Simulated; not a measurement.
Antifluorite Na2Se was calculated with BLYP (plane waves, PAW).

Numerical settings: plane-wave cutoff 520 eV, 8×8×8 k mesh, Fermi–Dirac smearing 0.01 eV, scalar-relativistic PAW data made under PBE.

The direct gap at Γ against volume; x = 100 ln(V/27.547 Å³). One gap is withheld.

```
V (Å³/atom)      x  gap (eV)
-----------  -----  --------
25.894       -6.19         ?
26.445       -4.08     2.140
26.996       -2.02     2.082
27.547        0.00     2.027
28.098        1.98     1.974
28.649        3.92     1.924
29.200        5.83     1.875
```

Task: Fit a straight line to the rows shown, give the volume deformation potential and predict the withheld gap.

Result: Means of the 6 rows: x̄ = 0.938, ȳ = 2.0037 eV. Σ(x − x̄)(y − ȳ) = -1.8356 and Σ(x − x̄)² = 68.720, so the slope is -0.0267 eV per unit of x, and dE_g/d ln V = -2.7 eV. At x = -6.19: 2.0037 + (-0.0267) × (-6.19 − (0.938)) = 2.194 eV. The run gives 2.201 eV, 0.007 eV above the line, as the curve bends the same way over all rows.

Spin–orbit coupling is not included.

The program is a quantum-chemistry and plane-wave code.
